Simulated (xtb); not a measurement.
Species: CH2O, SMILES `C=O` (charge 0, multiplicity 1).

Task: Give a relaxed geometry from GFN2-xTB in xtb 6.7.1.

Result: The relaxation ends at a planar minimum with no imaginary frequencies (formaldehyde is rigid and has a single conformer).
Z-matrix (Å, degrees):
```
C
O 1 1.1922
H 1 1.1033 2 122.84
H 1 1.1033 3 114.33 2 -180.00
```
